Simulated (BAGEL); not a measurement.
**C2H8Si (SMILES CC[SiH3]): PBE0/6-31G(d) (density fitting with qzvpp-jkfit, spherical functions)**

What is the energy change on altering one bond length of C2H8Si at PBE0/6-31G* (density fitting with qzvpp-jkfit, spherical functions)? 

Program for the calculation: BAGEL 1.2.2.

## 1. Starting point

C2H8Si: 11 atoms, total charge 0, spin state singlet. SMILES: `CC[SiH3]`. Geometry: relaxed at PBE0-D4/def2-TZVP.

Bond lengths: C1–C2 1.526 Å, C2–Si3 1.876 Å, C1–H4 1.093 Å, C1–H5 1.093 Å, C1–H6 1.093 Å, C2–H7 1.095 Å, C2–H8 1.095 Å, Si3–H9 1.489 Å, Si3–H10 1.489 Å, Si3–H11 1.489 Å. Some angles: C1–C2–Si3 113.4°, C1–C2–H7 110.5°, C1–C2–H8 110.5°, Si3–C2–H7 108.1°, Si3–C2–H8 108.1°, C2–C1–H4 111.6°, C2–C1–H5 111.4°, C2–C1–H6 111.4°, C2–Si3–H9 110.4°, C2–Si3–H10 110.4°.

## 2. The energy at PBE0/6-31G(d) (density fitting with qzvpp-jkfit, spherical functions)

Contents of calc.json:

```json
{ "bagel": [

{
  "title": "molecule",
  "basis": "6-31gs.json",
  "df_basis": "qzvpp-jkfit",
  "angstrom": true,
  "geometry": [
    { "atom": "C", "xyz": [   -0.823500,    1.066900,   -0.423600 ] },
    { "atom": "C", "xyz": [   -0.543200,   -0.415600,   -0.195700 ] },
    { "atom": "Si", "xyz": [    1.152600,   -0.749700,    0.534600 ] },
    { "atom": "H", "xyz": [   -1.817400,    1.227700,   -0.849000 ] },
    { "atom": "H", "xyz": [   -0.097100,    1.509100,   -1.110400 ] },
    { "atom": "H", "xyz": [   -0.771600,    1.630900,    0.511400 ] },
    { "atom": "H", "xyz": [   -0.623600,   -0.969900,   -1.137000 ] },
    { "atom": "H", "xyz": [   -1.293700,   -0.848800,    0.474400 ] },
    { "atom": "H", "xyz": [    1.294200,   -0.066500,    1.850500 ] },
    { "atom": "H", "xyz": [    2.217400,   -0.232700,   -0.369400 ] },
    { "atom": "H", "xyz": [    1.371100,   -2.208500,    0.734800 ] }
  ]
},
{
  "title": "ks",
  "xc_func": "pbe0"
},
{
  "title": "print",
  "file": "orbitals.molden",
  "orbitals": true
}

]}
```

The basis set 6-31G* is read from a file made from the Basis Set Exchange's data (not shown).

Started as:

```sh
$ BAGEL_NUM_THREADS=1 BAGEL calc.json > calc.out
```

The program printed:

```text
* using 1 threads per process

  ===============================================================
  ===============================================================

  *** Geometry ***

  { "atom" : "C", "xyz" : [     -1.556189,      2.016149,     -0.800488 ] },
  { "atom" : "C", "xyz" : [     -1.026499,     -0.785370,     -0.369819 ] },
  { "atom" : "Si", "xyz" : [      2.178098,     -1.416728,      1.010248 ] },
  { "atom" : "H", "xyz" : [     -3.434388,      2.320017,     -1.604377 ] },
  { "atom" : "H", "xyz" : [     -0.183492,      2.851786,     -2.098352 ] },
  { "atom" : "H", "xyz" : [     -1.458113,      3.081954,      0.966406 ] },
  { "atom" : "H", "xyz" : [     -1.178433,     -1.832845,     -2.148619 ] },
  { "atom" : "H", "xyz" : [     -2.444739,     -1.604000,      0.896486 ] },
  { "atom" : "H", "xyz" : [      2.445684,     -0.125667,      3.496938 ] },
  { "atom" : "H", "xyz" : [      4.190279,     -0.439739,     -0.698065 ] },
  { "atom" : "H", "xyz" : [      2.591003,     -4.173460,      1.388571 ] },

  Number of auxiliary basis functions:      422

  Since a DF basis is specified, we compute 2- and 3-index integrals:
    o Being stored without compression. Storage requirement is 0.013 GB

  Number of basis functions:       62
  Number of electrons      :       34

    * METHOD: MOLECULE                             0.16

  *** Kohn-Sham DFT ***

    * Removing 19858 points whose weight is below 1.00e-10
    * Grid points: 144108

  === Nuclear Repulsion ===
   112.7315755573

       - DIIS with orbital gradients will be used.

  === KS iteration (pbe0 / 6-31gs.json) ===
      0       -346.99157437          0.15742575           0.31
      1       -352.19225341          0.11803935           0.29
      2       -344.32760539          0.18405304           0.28
      3       -367.04933415          0.11039843           0.29
      4       -369.34080011          0.05504549           0.29
      5       -369.86776134          0.03721197           0.28
      6       -370.19742973          0.01365755           0.28
      7       -370.26006779          0.00310523           0.27
      8       -370.26326652          0.00081660           0.27
      9       -370.26346346          0.00010887           0.27
     10       -370.26346683          0.00002338           0.27
     11       -370.26346705          0.00000591           0.28
     12       -370.26346706          0.00000162           0.28
     13       -370.26346706          0.00000037           0.27
     14       -370.26346706          0.00000012           0.27
     15       -370.26346706          0.00000004           0.28
     16       -370.26346706          0.00000001           0.28
    * SCF iteration converged.

    * Permanent dipole moment:
           (    0.321658,    -0.053892,     0.137859) a.u.

    * METHOD: KS                                   5.54

    * METHOD: PRINT                                0.01

  ===============================================================
```

Wall time 6 s (1 thread of Arm Neoverse V1, shared host); peak memory 0.42 GiB.

## 3. The distorted shape at the same level

Contents of input.json:

```json
{ "bagel" : [

{
  "title" : "molecule",
  "basis" : "6-31gs.json",
  "df_basis" : "qzvpp-jkfit",
  "angstrom" : true,
  "geometry" : [
    { "atom" : "C", "xyz" : [   -0.894296,    0.725322,   -1.081509 ] },
    { "atom" : "C", "xyz" : [   -0.613996,   -0.757178,   -0.853609 ] },
    { "atom" : "Si", "xyz" : [    1.081804,   -1.091278,   -0.123309 ] },
    { "atom" : "H", "xyz" : [   -1.888196,    0.886122,   -1.506909 ] },
    { "atom" : "H", "xyz" : [   -0.167896,    1.167522,   -1.768309 ] },
    { "atom" : "H", "xyz" : [   -0.842396,    1.289322,   -0.146509 ] },
    { "atom" : "H", "xyz" : [   -0.694396,   -1.311478,   -1.794909 ] },
    { "atom" : "H", "xyz" : [   -1.364496,   -1.190378,   -0.183509 ] },
    { "atom" : "H", "xyz" : [    1.294200,   -0.066500,    1.850500 ] },
    { "atom" : "H", "xyz" : [    2.146604,   -0.574278,   -1.027309 ] },
    { "atom" : "H", "xyz" : [    1.300304,   -2.550078,    0.076891 ] }
  ]
},
{
  "title" : "ks",
  "xc_func" : "pbe0"
},
{
  "title" : "print",
  "file" : "orbitals.molden",
  "orbitals" : true
}

]}
```

The basis set 6-31G* is read from a file made from the Basis Set Exchange's data (not shown).

Started as:

```sh
$ BAGEL_NUM_THREADS=1 BAGEL input.json > input.out
```

The program printed:

```text
* using 1 threads per process

  ===============================================================
  ===============================================================

  *** Geometry ***

  { "atom" : "C", "xyz" : [     -1.689975,      1.370660,     -2.043756 ] },
  { "atom" : "C", "xyz" : [     -1.160284,     -1.430859,     -1.613087 ] },
  { "atom" : "Si", "xyz" : [      2.044313,     -2.062217,     -0.233020 ] },
  { "atom" : "H", "xyz" : [     -3.568173,      1.674528,     -2.847645 ] },
  { "atom" : "H", "xyz" : [     -0.317277,      2.206297,     -3.341620 ] },
  { "atom" : "H", "xyz" : [     -1.591898,      2.436465,     -0.276862 ] },
  { "atom" : "H", "xyz" : [     -1.312218,     -2.478334,     -3.391886 ] },
  { "atom" : "H", "xyz" : [     -2.578524,     -2.249488,     -0.346782 ] },
  { "atom" : "H", "xyz" : [      2.445684,     -0.125667,      3.496938 ] },
  { "atom" : "H", "xyz" : [      4.056494,     -1.085228,     -1.941333 ] },
  { "atom" : "H", "xyz" : [      2.457218,     -4.818949,      0.145303 ] },

  Number of auxiliary basis functions:      422

  Since a DF basis is specified, we compute 2- and 3-index integrals:
    o Being stored without compression. Storage requirement is 0.013 GB

  Number of basis functions:       62
  Number of electrons      :       34

    * METHOD: MOLECULE                             0.17

  *** Kohn-Sham DFT ***

    * Removing 19272 points whose weight is below 1.00e-10
    * Grid points: 144694

  === Nuclear Repulsion ===
   110.5775931752

       - DIIS with orbital gradients will be used.

  === KS iteration (pbe0 / 6-31gs.json) ===
      0       -346.64679483          0.15547052           0.29
      1       -351.76151231          0.11781817           0.28
      2       -343.82806817          0.17789406           0.28
      3       -366.98801201          0.10640676           0.28
      4       -369.23702525          0.05505383           0.28
      5       -369.72994018          0.03964318           0.28
      6       -370.09397840          0.01576609           0.28
      7       -370.17836115          0.00523274           0.28
      8       -370.18974732          0.00198414           0.28
      9       -370.19168249          0.00026773           0.28
     10       -370.19171246          0.00006665           0.28
     11       -370.19171376          0.00000450           0.28
     12       -370.19171377          0.00000124           0.28
     13       -370.19171377          0.00000043           0.28
     14       -370.19171377          0.00000014           0.28
     15       -370.19171377          0.00000008           0.28
     16       -370.19171377          0.00000002           0.28
     17       -370.19171377          0.00000001           0.28
    * SCF iteration converged.

    * Permanent dipole moment:
           (    0.419653,     0.156327,     0.610247) a.u.

    * METHOD: KS                                   5.79

    * METHOD: PRINT                                0.01

  ===============================================================
```

Run time: 6.3 s. Hardware: 1 thread of Arm Neoverse V1, shared host; peak memory 0.42 GiB.

## 4. What came out

Level: PBE0/6-31G* (density fitting with qzvpp-jkfit, spherical functions).

```
                                                          quantity          value
                                         first shape: total energy  -370.26347 Eh
                                        first shape: dipole moment         0.90 D
                                          first shape: HOMO energy       -8.42 eV
                                          first shape: LUMO energy        1.36 eV
                                        first shape: HOMO–LUMO gap        9.78 eV
                                     distorted shape: total energy  -370.19171 Eh
                                    distorted shape: dipole moment         1.92 D
                                      distorted shape: HOMO energy       -7.55 eV
                                      distorted shape: LUMO energy       -0.78 eV
                                    distorted shape: HOMO–LUMO gap        6.77 eV
energy change with the Si3–H9 bond stretched from 1.489 to 2.234 Å       1.953 eV
```

With the Si3–H9 bond stretched from 1.489 to 2.234 Å the energy rises by 1.95 eV (188 kJ/mol). The first shape isn't relaxed at this level, so the change isn't measured from a minimum.
